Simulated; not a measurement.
Born–Oppenheimer molecular dynamics of C2HFS (5 atoms, charge 0, multiplicity 1). It starts from a relaxed structure.

These are results of RKS revPBE/STO-3G, not measurements.

```yaml
ensemble: NVT, Langevin thermostat
time_step: 0.5 fs
steps_asked: 150
set_temperature: 1000 K
friction: 0.02 /fs
seed: 206872
```

First frame:

```xyz
5
Properties=species:S:1:pos:R:3
F 1.525 -1.527 1.382
C 0.716 -0.840 0.566
C -0.103 -0.170 -0.056
S -1.233 0.586 -1.123
H -0.855 1.879 -0.811
```

(1) What does the run give?

(2) What happens to the structure?

(3) How do temperature and energy run in time?

Answers

(1) The run went to its last step.

* steps done: 150
* time covered: 75 fs
* mean temperature over the second half: 471 K
* spread of the potential energy over the second half: 15.6 meV per atom
* mean potential energy of the second half above the start: 59.6 meV per atom

The mean temperature of the second half is 53 % below the set value. A run of 0.075 ps of so small a system gives no equilibrium averages. Limits of this set-up: minimal basis.

(2) The same pairs are bonded in the first frame and the last. Pairs count as bonded within 1.25 times the sum of covalent radii (0.12 Å more for H–H). Another seed would give other details.

(3) 
```csv
time (fs),T (K),potential energy less start (eV)
0.0,800,0.000
3.5,619,0.098
7.0,669,0.136
10.5,652,0.166
14.0,722,0.231
17.5,878,0.213
21.0,850,0.210
24.5,668,0.179
28.0,836,0.158
31.5,711,0.164
35.0,625,0.208
38.5,563,0.235
42.0,710,0.208
45.5,566,0.253
49.0,295,0.437
52.5,170,0.430
56.0,435,0.340
59.5,466,0.250
63.0,434,0.296
66.5,406,0.367
70.0,490,0.256
73.5,493,0.221
```

The run took 84 s on 1 thread of Arm Neoverse V1, with other jobs on the host, peak memory 0.07 GiB.
